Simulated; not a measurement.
The input, for the program:

```yaml
crystal:
  periodic: [false, false, false]
  atoms:
    - {symbol: B, position_ang: [0.000000, 0.000000, 0.758703]}
    - {symbol: N, position_ang: [0.000000, 0.000000, -2.691297]}
    - {symbol: H, position_ang: [0.000000, 0.000000, 1.932595]}
basis:
  gaussian: {orbitals: "6-31G*", fitting: {mean_field: def2-universal-jkfit}}
magnetization: {spin_polarized: false, initial_magnetization: 1}
correlation: {active_space: {window: {electrons: 7, orbitals: 2}}}
```

```sh
$ dft run in.yaml --threads 1 --pin off --events-out ev --progress --plain --max-ram 2393MiB
```

**Question.** One thing in this input was set wrong on purpose, beside settings that are merely unusual. What is the gravest fault, and what does the program do?

**Answer.** Impossible active window. How the run ends: stopped by an error.
```
170 factors; integrals over basis functions are off by at most 7.7e-2 eV
mean field evaluation 1: about -2136.6507 eV, gradient 5.3e1 eV
mean field evaluation 2: about -2047.6805 eV, gradient 1.0e2 eV
mean field evaluation 4: about -2158.6046 eV, gradient 5.4e0 eV
mean field evaluation 8: about -2159.4629 eV, gradient 3.2e-1 eV
mean field evaluation 16: about -2159.6168 eV, gradient 2.6e-1 eV
mean field evaluation 32: about -2159.6200 eV, gradient 7.4e-7 eV
mean field evaluation 64: about -2159.6130 eV, gradient 6.4e-1 eV
mean field evaluation 96: about -2152.9406 eV, gradient 8.1e-1 eV
mean field evaluation 128: about -2159.4644 eV, gradient 1.8e-6 eV
mean field -2159.61999469 eV, -79.3645709617 hartree, gradient 2.0e-6 eV, S^2 0.750000; 15 other end points of the search recorded, 0 dependent functions left out
reference -2159.61999469 eV, -79.3645709617 hartree; 7, 6 occupied and 25, 26 virtual orbitals, 170 factors
Error: 7 electrons in 2 orbitals form no window around the highest filled level of the reference
```

Time and hardware: a run of the calculation behind this (3 atoms in its input) lasted 0.42 s of wall time on one thread of Arm Neoverse V1. The host was shared with other jobs. The program was a development build.
